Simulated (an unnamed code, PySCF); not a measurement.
Pair of molecules: NH3 (SMILES N) (first 4 atoms) with NH3 (SMILES N); geometry from B3LYP-D3(BJ)/def2-TZVP, rigid monomers moved along the line of their centres of mass till H2···N5 is 2.01 Å.
(charge 0, multiplicity 1):
```xyz
8

N     -0.203    -0.036     0.251
H      0.020     0.132     1.231
H      0.613    -0.455    -0.181
H     -0.340     0.866    -0.191
N     -0.084     0.071     3.242
H     -0.906    -0.519     3.185
H      0.616    -0.431     3.777
H     -0.337     0.898     3.770
```

Monomers are frozen at their geometry in the pair; levels with a basis set take the counterpoise correction.

Cores are frozen in the correlated methods. CBS(a, b) extrapolates the correlation energy as X⁻³ and adds the Hartree–Fock energy of set b.

Run with the unnamed code (Gaussian orbitals); PySCF for the dispersion terms. Values without a source in brackets are computed.

PBE/def2-TZVPPD gives -2.46 kcal/mol for the interaction energy.

Predict the shift from PBE, with its sign, for: PBE-D3(BJ)/def2-TZVPPD, r2SCAN/def2-TZVPPD, PBE0/def2-TZVPPD, wB97M-V/def2-TZVPPD, MP2/CBS(aug-cc-pVDZ, aug-cc-pVTZ), CCSD(T)/CBS(aug-cc-pVDZ, aug-cc-pVTZ).

PBE-D3(BJ)/def2-TZVPPD -0.64; r2SCAN/def2-TZVPPD 0.10; PBE0/def2-TZVPPD 0.09; wB97M-V/def2-TZVPPD 0.15; MP2/CBS(aug-cc-pVDZ, aug-cc-pVTZ) -0.02; CCSD(T)/CBS(aug-cc-pVDZ, aug-cc-pVTZ) 0.01 kcal/mol. 4 of 6 lie above PBE; the widest gap is to PBE-D3(BJ)/def2-TZVPPD.

The unnamed code is a program for electronic structure.
